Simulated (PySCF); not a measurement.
**Nonlinear optical response: SMILES [C-]#[N+]C=C, C3H3N**

Cartesian coordinates in Å; atom numbers follow the order of the lines, from 1:
```xyz
7

C     2.4528   -0.2960    0.1170
N     1.3396    0.0540    0.0838
C     0.0512    0.4739    0.0495
C    -0.9696   -0.3576   -0.1025
H    -0.0687    1.5448    0.1582
H    -1.9815    0.0045   -0.1235
H    -0.8205   -1.4187   -0.2097
```

Method: quadratic response PBE0/def2-SVPD first hyperpolarisability, Taylor convention, gas phase (PySCF 2.14.0). Geometry: GFN2-xTB.

Q: Give β for the processes computed.

A: In au, Taylor convention; the vector part is βᵢ = ⅓ Σⱼ (βᵢⱼⱼ + βⱼᵢⱼ + βⱼⱼᵢ); β∥ is 3/5 of the vector part along the dipole, the dipole points from − to +:
| process | λ (nm) | β vector norm | β∥ | β HRS | depolarisation ratio |
| --- | --- | --- | --- | --- | --- |
| static β(0;0,0) | ∞ | 54.2 | 30.4 | 34.8 | 2.30 |
| second harmonic β(−2ω;ω,ω) | 1907 | 55.9 | 31.3 | 36.2 | 2.28 |
| Pockels β(−ω;ω,0) | 1907 | 54.8 | 30.7 | – | – |
| second harmonic β(−2ω;ω,ω) | 1064 | 59.9 | 33.4 | 39.7 | 2.23 |
| Pockels β(−ω;ω,0) | 1064 | 56.0 | 31.3 | – | – |

Q: Which lowest excitations, dipole and polarisabilities go with it?

A: S1 6.27 eV (f = 0.023); S2 6.50 eV (f = 0.391); S3 6.81 eV (f = 0.001); dipole 3.53 D; isotropic α 42.7 au static, 42.8 au at 1907 nm, 43.2 au at 1064 nm, 43.3 au at 953.5 nm, 44.8 au at 532 nm.

The PySCF run behind this (7 atoms in its input) needed 7 s (wall time) on one thread of Arm Neoverse V1, with a peak memory of 0.44 GiB. The host was shared, so the time is rough.
